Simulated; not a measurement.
Input file:

```yaml
crystal:
  periodic: [false, false, false]
  atoms:
    - {symbol: Si, position_ang: [0.000000, -0.070696, 1.201482]}
    - {symbol: Al, position_ang: [0.000000, 0.032539, -1.238237]}
    - {symbol: H, position_ang: [1.204287, 0.491187, 1.882317]}
    - {symbol: H, position_ang: [-1.204287, 0.491187, 1.882317]}
    - {symbol: H, position_ang: [0.000000, 1.423774, -2.008377]}
    - {symbol: H, position_ang: [0.000000, -1.307279, -2.088305]}
basis:
  gaussian: {orbitals: cc-pVDZ}
magnetization: {spin_polarized: false, initial_magnetization: 1}
correlation: {active_space: {ras: {orbitals: [5, 1, 40], electrons: 11, max_holes: 2, max_particles: 2}, fixed_orbitals: true}}
scf: {lower_state_search: off}
```

```sh
$ dft run in.yaml --threads 1 --pin off --events-out ev --progress --plain --max-ram 2393MiB
```

Q: Roughly how long does this take on 1 thread of AMD EPYC 9B14, shared host, and how much host memory?

A: 2.4 s wall and 0.13 GiB.

```
these checks for a lower state are left out or cut short: stability, starts, cluster_reference, orbital_swaps, neighbouring_geometries, increment
535 factors; integrals over basis functions are off by at most 1.1e-3 eV
mean field evaluation 1: about -14505.9232 eV, gradient 1.1e1 eV
mean field evaluation 2: about -14505.9249 eV, gradient 1.1e1 eV
mean field evaluation 4: about -14506.8356 eV, gradient 6.6e-1 eV
mean field evaluation 8: about -14506.8447 eV, gradient 4.8e-3 eV
mean field -14506.84468269 eV, -533.1167089963 hartree, gradient 3.0e-6 eV, S^2 0.750000; 0 other end points of the search recorded, 0 dependent functions left out
reference -14506.84468269 eV, -533.1167089963 hartree; 16, 15 occupied and 40, 41 virtual orbitals, 535 factors
state -14511.77108925 eV, -533.2977510981 hartree
Total energy: -14511.77108925 eV, -533.2977510981 hartree
Checks for a lower state left out: stability, starts, cluster_reference, orbital_swaps, neighbouring_geometries, increment
```

Natural occupations: 1.9719 1.9684 1.9648 1.9615 1.9516 0.9906 0.0239 0.0237 0.0198 0.0139 0.0131 0.0100 0.0096 0.0083 0.0073 0.0068 0.0065 0.0059 0.0054 0.0053 0.0042 0.0038 0.0037 0.0036.
